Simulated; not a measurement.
Ideal-gas functions of `ClBCl` at 600 K and 1 bar, from a frequency run at PBE0-D4/def2-TZVP.

Molar mass 82.73 g/mol, point group C2v (symmetry number 2), electronic degeneracy 1, moments of inertia 10.617, 161.014, 171.631 u Å². Harmonic wavenumbers (cm⁻¹, unscaled): 290, 746, 785, 913, 1097, 2698.

Use S(trans) = R[1.5 ln M + 2.5 ln T − 1.1517]; rotational temperatures θ = 24.2544 K / I; S(rot) = R[ln(√π/σ · √(T³/θAθBθC)) + 1.5]; for each mode x = 1.438777 ν̃/T, S = R[x/(eˣ − 1) − ln(1 − e⁻ˣ)] and H = RT x/(eˣ − 1); 1 cm⁻¹ = 0.0119627 kJ/mol; R = 8.31446 J/(mol·K).

Task: By hand: the entropy, in J/(mol·K).

Result: Translation 178.5. Rotation: θ = 2.2845, 0.1506, 0.1413 K, giving 103.8. Vibration, mode by mode: 11.50, 4.51, 4.18, 3.28, 2.32, 0.10, in all 25.9. Electronic 0.0. Sum 308.2 J/(mol·K).

Task: By hand: H − E and G − E in kJ/mol, counted from the electronic energy.

Result: Zero-point energy ½ × 6529 × 0.0119627 = 39.1; thermal vibration 9.4; translation, rotation and pV give 4 RT = 20.0. H − E = 68.5 kJ/mol, and G − E = 68.5 − 600 × 308.2/1000 = -116.4 kJ/mol.

Vibration gives 8 % of the entropy.

Wall times of runs on this molecule (4 atoms): PBE0-D4/def2-TZVP relaxation, 8 s; PBE0-D4/def2-TZVP vibrational analysis, 13 s. They ran on 2 threads of AMD EPYC 7R13. The hosts were shared with other jobs. The program was a development build.
